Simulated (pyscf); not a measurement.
**Addition across a multiple bond or ene-type step: O=W(F)(F)(F)–F + H₂ -> HO–WH(F)(F)(F)–F**

Gas phase, singlet surface, charge 0. Bonds broken: H7–H8. Bonds formed: O1–H7, W2–H8. PySCF, gas phase, ωB97X-D3(BJ)/def2-SVP geometries.

Transition state (Å):

```xyz
8

O      0.6479    -0.2400     0.5505
W     -0.9429    -0.1648    -0.2550
F     -0.5982    -1.6768    -1.2643
F     -1.3951     1.4176     0.5904
F     -2.2791    -1.0477     0.6612
F     -1.9878     0.4159    -1.6855
H      0.9407     0.4272    -0.3982
H      0.3597     0.8289    -1.2962
```

One imaginary mode, 1685i cm⁻¹; descent along it reached the two sides named.

```tsv
bond	change	reactant side (Å)	saddle	product side
H7–H8	breaks	0.760	1.143	2.195
O1–H7	forms	2.9	1.196	0.965
W2–H8	forms	3.6	1.941	1.685
```

Electronic energies relative to the separated reactants (kJ/mol):

```
level                   barrier  reaction energy  reverse barrier
----------------------  -------  ---------------  ---------------
ωB97X-D3(BJ)/def2-TZVP    198.8            +94.9            103.8
PBE/def2-TZVP             175.5           +100.3             75.1
r²SCAN/def2-TZVP          181.9            +96.1             85.8
B3LYP-D3(BJ)/def2-TZVP    195.8            +96.0             99.9
PBE0-D3(BJ)/def2-TZVP     182.4            +89.2             93.2
M06-2X/def2-TZVP          209.4            +95.3            114.1
ωB97M-D3(BJ)/def2-TZVP    199.6            +94.0            105.6
HF/def2-TZVP              250.9            +93.7            157.2
```

With ωB97M-D3(BJ)/def2-TZVP energies and thermal terms (ideal gas, 1 atm, RRHO with modes under 100 cm⁻¹ raised to 100, one conformer, R ln 2 for chiral ones without a mode under 150 cm⁻¹), in kJ/mol:

| T (K) | ΔH‡ | ΔG‡ | ΔH | ΔG |
|---|---|---|---|---|
| 298 | 225.1 | 257.4 | +111.1 | +141.3 |
| 600 | 220.7 | 292.1 | +109.7 | +172.7 |
| 900 | 218.7 | 328.3 | +110.7 | +204.0 |
| 1200 | 217.9 | 364.9 | +112.7 | +234.8 |

At the saddle there is also a short H–W contact that neither side keeps. This is the saddle that the search found; another between the same sides may lie lower. Elements past Kr carry the def2 core potentials, without spin-orbit coupling.
